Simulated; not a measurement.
A made-up structure of C₃H₆N (charge +1), closed shell:

```xyz
10
angstrom
C -0.9126 1.3649 -1.0459
C -0.2490 0.7226 -0.0155
N 0.0581 -0.5292 -0.2700
C 0.7289 -1.2844 0.6880
H -1.1248 0.8098 -1.9561
H -1.2262 2.4032 -0.9718
H -0.0059 1.2214 0.9235
H 0.1376 -2.2087 0.8306
H 0.9735 -0.7929 1.6314
H -0.0023 -0.4071 -1.2809
```

It is relaxed with PBE-D4/def2-SVP and then PBE0-D4/def2-TZVP. Atoms count as bonded within 1.22 times the sum of their covalent radii (H–H: 0.88 Å). The end point is not checked to be a true minimum.

(1) Does its bonding change? (A judgement: the text doesn't fix the answer.)

Answers

(1) By the calculation: No: no bond forms or breaks.

Where it ends: The first stage lowers the energy by 2.41 eV in 9 steps. It ends as C₃H₆N ([CH2][CH][NH][CH2]), total charge +1:
```json
{"atom": "C1", "x (Å)": "-0.8672", "y (Å)": "1.4833", "z (Å)": "-1.0765"}
{"atom": "C2", "x (Å)": "-0.3024", "y (Å)": "0.8456", "z (Å)": "-0.0619"}
{"atom": "N3", "x (Å)": "-0.0062", "y (Å)": "-0.5274", "z (Å)": "-0.1569"}
{"atom": "C4", "x (Å)": "0.5343", "y (Å)": "-1.2524", "z (Å)": "0.7450"}
{"atom": "H5", "x (Å)": "-1.1233", "y (Å)": "0.9905", "z (Å)": "-2.0089"}
{"atom": "H6", "x (Å)": "-1.0910", "y (Å)": "2.5388", "z (Å)": "-0.9938"}
{"atom": "H7", "x (Å)": "-0.0328", "y (Å)": "1.3019", "z (Å)": "0.8823"}
{"atom": "H8", "x (Å)": "0.7114", "y (Å)": "-2.3032", "z (Å)": "0.5491"}
{"atom": "H9", "x (Å)": "0.8094", "y (Å)": "-0.8075", "z (Å)": "1.6952"}
{"atom": "H10", "x (Å)": "-0.2549", "y (Å)": "-0.9702", "z (Å)": "-1.0404"}
```

Labels in which every atom is bracketed show which atoms are joined, not bond orders.

For scale, one of the runs: PBE0-D4/def2-TZVP relaxation, 160 basis functions, launched by `dft run in.yaml --threads 2 --pin off --events-out ev --progress --plain --max-ram 4352MiB`. The run took about 22 s on 2 CPU threads of an Arm Neoverse V1 (shared host).
